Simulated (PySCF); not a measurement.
**C3H5F3 (SMILES CC(F)C(F)F) at B2PLYP/6-311+G(d,p)**

Aim: the vertical singlet–triplet gap of C3H5F3 at B2PLYP/6-311+G**, from 2 runs. The job is set up through a Python script.

The calculation is run with PySCF 2.14.0.

**1. The system as given**

C3H5F3: 11 atoms, total charge 0, spin state singlet. As SMILES, `CC(F)C(F)F`. The shape is that of a PBE0-D4/def2-TZVP optimisation. This is one conformer, not always the lowest.

Bond lengths: C1–C2 1.504 Å, C2–F3 1.384 Å, C2–C4 1.517 Å, C4–F5 1.357 Å, C4–F6 1.352 Å, C1–H7 1.090 Å, C1–H8 1.090 Å, C1–H9 1.091 Å, C2–H10 1.096 Å, C4–H11 1.094 Å. Some angles: C1–C2–F3 110.1°, C1–C2–C4 113.7°, F3–C2–C4 106.8°, C2–C4–F5 108.9°, C2–C4–F6 111.1°, F5–C4–F6 107.7°, C1–C2–H10 111.4°, F3–C2–H10 107.4°, C4–C2–H10 107.1°, C2–C1–H7 110.5°.

**2. A single-point energy at B2PLYP/6-311+G(d,p)**

The input, calc.py:

```python
# CC(F)C(F)F
from pyscf import gto, dft, mp

mol = gto.M(
    atom='''
C       -0.101400       1.165700      -0.532000
C        0.121700      -0.321300      -0.508300
F        1.396400      -0.619200      -0.957800
C       -0.010800      -0.936600       0.872500
F       -1.308100      -0.862000       1.263800
F        0.731600      -0.262000       1.779100
H        0.626300       1.670700       0.103400
H       -0.002000       1.536300      -1.552600
H       -1.105300       1.398100      -0.172400
H       -0.586200      -0.841900      -1.162600
H        0.303300      -1.984900       0.887400
''',
    verbose=3,
    charge=0,
    spin=0,
    max_memory=1860,
    basis='6-311+g**',
)

ks = dft.RKS(mol)
ks.xc = '0.53*HF + 0.47*B88, 0.73*LYP'
ks.conv_tol = 1e-10
ks.grids.level = 4
ks.kernel()
if not ks.converged:
    ks = ks.newton().run(ks.mo_coeff, ks.mo_occ)

pt = mp.MP2(ks, frozen=6).run()
etot = ks.e_tot + 0.27 * pt.e_corr
print('PT2 part  %.8f' % (0.27 * pt.e_corr))
print('E = %.10f Eh' % etot)
```

Started as:

```
OMP_NUM_THREADS=1 python calc.py
```

The program printed:

```text
converged SCF energy = -416.31525453967
E(RMP2) = -417.589614266825  E_corr = -1.27435972715534
E(SCS-RMP2) = -417.555878105778  E_corr = -1.24062356610815
PT2 part  -0.34407713
E = -416.6593316660 Eh
```

Run time: 47 s. Hardware: 1 thread of Arm Neoverse V2, shared host; peak memory 1.2 GiB.

**3. The triplet at the same level**

The input, calc.py:

```python
from pyscf import gto, dft, mp

mol = gto.Mole()
mol.atom = '''
C       -0.101400       1.165700      -0.532000
C        0.121700      -0.321300      -0.508300
F        1.396400      -0.619200      -0.957800
C       -0.010800      -0.936600       0.872500
F       -1.308100      -0.862000       1.263800
F        0.731600      -0.262000       1.779100
H        0.626300       1.670700       0.103400
H       -0.002000       1.536300      -1.552600
H       -1.105300       1.398100      -0.172400
H       -0.586200      -0.841900      -1.162600
H        0.303300      -1.984900       0.887400
'''
mol.charge = 0
mol.verbose = 3
mol.max_memory = 1860
mol.spin = 2
mol.basis = '6-311+g**'
mol.build()

mf = dft.UKS(mol)
mf.xc = '0.53*HF + 0.47*B88, 0.73*LYP'
mf.conv_tol = 1e-10
mf.grids.level = 4
mf.kernel()
if not mf.converged:
    mf = mf.newton().run(mf.mo_coeff, mf.mo_occ)

pt = mp.MP2(mf, frozen=6).run()
etot = mf.e_tot + 0.27 * pt.e_corr
print('PT2 part  %.8f' % (0.27 * pt.e_corr))
print('E(%s) = %.9f' % ('B2PLYP', etot))
```

Started as:

```
OMP_NUM_THREADS=1 python calc.py
```

The program printed:

```text
WARN: HOMO 0.0195187758835902 >= LUMO -0.334214513893833

WARN: HOMO -0.111619425992396 >= LUMO -0.421887249933622

WARN: HOMO -0.0710048591281733 >= LUMO -0.334285622768796

WARN: HOMO -0.0742936357720154 >= LUMO -0.313232431335873

WARN: HOMO -0.0764479830771343 >= LUMO -0.314332308328311

WARN: HOMO -0.0775177314815387 >= LUMO -0.314665752495646

WARN: HOMO -0.0779789756005655 >= LUMO -0.313256338172234

WARN: HOMO -0.0787295588649215 >= LUMO -0.313338443090327

WARN: HOMO -0.0785184285418197 >= LUMO -0.313213925014676

WARN: HOMO -0.0783588199763052 >= LUMO -0.313189094751429

WARN: HOMO -0.0783208226826986 >= LUMO -0.313334052681888

WARN: HOMO -0.0783450208086975 >= LUMO -0.313503608983417

WARN: HOMO -0.0784410324979774 >= LUMO -0.313555089429855

WARN: HOMO -0.0784756771445032 >= LUMO -0.313615927289558

WARN: HOMO -0.0785780999202679 >= LUMO -0.313683590784517

WARN: HOMO -0.0785664015530685 >= LUMO -0.313687709714024

WARN: HOMO -0.078552730870129 >= LUMO -0.313679045242836

WARN: HOMO -0.0785767387653493 >= LUMO -0.313700992491615

WARN: HOMO -0.0785525372098128 >= LUMO -0.313692508801712

WARN: HOMO -0.0786141356767622 >= LUMO -0.313716556020783

WARN: HOMO -0.0786872699140915 >= LUMO -0.313703754182782

WARN: HOMO -0.0786095516859433 >= LUMO -0.313650185788799

WARN: HOMO -0.0786323005139771 >= LUMO -0.313623299073971

WARN: HOMO -0.0786067529992316 >= LUMO -0.313586680146198

WARN: HOMO -0.0786229065660784 >= LUMO -0.313571647998391

WARN: HOMO -0.0786144222287319 >= LUMO -0.313560427234414

WARN: HOMO -0.078617422230181 >= LUMO -0.313559514561948

WARN: HOMO -0.0786256650096426 >= LUMO -0.313555504712795

WARN: HOMO -0.0786208846020706 >= LUMO -0.313554385521527

WARN: HOMO -0.0786182583638428 >= LUMO -0.313559629225665

WARN: HOMO -0.0786189945205997 >= LUMO -0.31355959729461

WARN: HOMO -0.0786185882119561 >= LUMO -0.313560435765439

WARN: HOMO -0.0786183610472442 >= LUMO -0.313560970263698

WARN: HOMO -0.0786180742914624 >= LUMO -0.313561661378852

WARN: HOMO -0.0786179174132293 >= LUMO -0.31356215131682

WARN: HOMO -0.0786178170615806 >= LUMO -0.313562308874634

WARN: HOMO -0.0786178276458607 >= LUMO -0.313562500357591

converged SCF energy = -415.971348091619  <S^2> = 2.0056936  2S+1 = 3.0037933
E(UMP2) = -417.303491038442  E_corr = -1.33214294682382
E(SCS-UMP2) = -417.256058850805  E_corr = -1.28471075918672
PT2 part  -0.35967860
E(B2PLYP) = -416.331026687
```

Wall time 4.2 min (1 thread of Arm Neoverse V2, shared host); peak memory 1.5 GiB.

**4. Outcome**

At B2PLYP/6-311+G**, 6 core orbitals frozen:

| quantity | value |
| --- | --- |
| singlet: total energy | -416.65933 Eh |
| singlet: dipole moment (SCF part) | 1.70 D |
| singlet: HOMO energy (SCF part's orbitals) | -11.27 eV |
| singlet: LUMO energy (SCF part's orbitals) | 0.85 eV |
| singlet: HOMO–LUMO gap (SCF part's orbitals) | 12.12 eV |
| triplet: total energy | -416.33103 Eh |
| triplet: dipole moment (SCF part) | 4.84 D |
| triplet: HOMO energy (SCF part's orbitals) (highest over α and β) | -2.14 eV |
| triplet: ⟨S²⟩ | 2.006 |
| vertical energy of the triplet above the singlet | 8.934 eV |

In words: At this shape the triplet lies 8.93 eV (862 kJ/mol) above the singlet. Mulliken charges (singlet) run from -0.36 on C1 to +0.17 on H11; in a basis this large or diffuse they mean little.
